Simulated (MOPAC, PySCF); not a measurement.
Breaking a bond: SMILES FC(F)F. The C1–F5 bond (C1 also carries F, F, H; F5 carries nothing else) is stretched with both fragments frozen at the PBE0/def2-TZVP optimised geometry.

- UKS-PBE0 = unrestricted PBE0/6-31G run with PySCF
- PM7, restricted, heats of formation (MOPAC)
- UMP2 = MP2 on UHF/6-31G, 4 core orbitals frozen in PySCF

Energies are in kcal/mol, each relative to the lowest point of its own curve near equilibrium.

```tsv
R / Å	UKS-PBE0	PM7	UMP2
1.07	82.7	77.5	92.8
1.14	42.4	36.3	49.8
1.19	24.0	18.0	29.6
1.27	6.9	2.9	10.1
1.30	3.5	0.7	5.9
1.33	1.3	0.0	2.9
1.37	0.0	0.9	0.7
1.41	0.2	3.4	0.0
1.46	2.0	8.3	0.9
1.55	8.5	20.1	6.0
1.66	19.7	36.3	15.8
1.80	36.0	56.1	42.1
2.01	60.5	81.8	—
2.17	76.9	98.7	—
2.42	92.9	120.6	—
2.69	102.6	137.7	—
2.94	107.9	148.7	—
3.26	111.8	158.3	—
3.59	113.8	165.2	—
4.02	114.8	171.5	—
4.67	115.1	178.4	—
```

At the longest distance, 4.67 Å, PM7 lies highest above its minimum (178.4 kcal/mol) and UKS-PBE0 lowest (115.1 kcal/mol).

Dashes: no converged value, or the column stops at the first point that the program doubted or that broke a chosen test of continuity, which isn't proof of a fault.

The unrestricted determinant behind UKS-PBE0 is spin-contaminated at 2.17 to 4.67 Å (<S²> up to 1.0, against 0.00 for a pure singlet). The restricted form behind PM7 keeps the bonding electrons paired and can't separate into open-shell fragments. The unrestricted determinant behind UMP2 is spin-contaminated at 1.80 to 4.67 Å (<S²> up to 1.0, against 0.00 for a pure singlet).
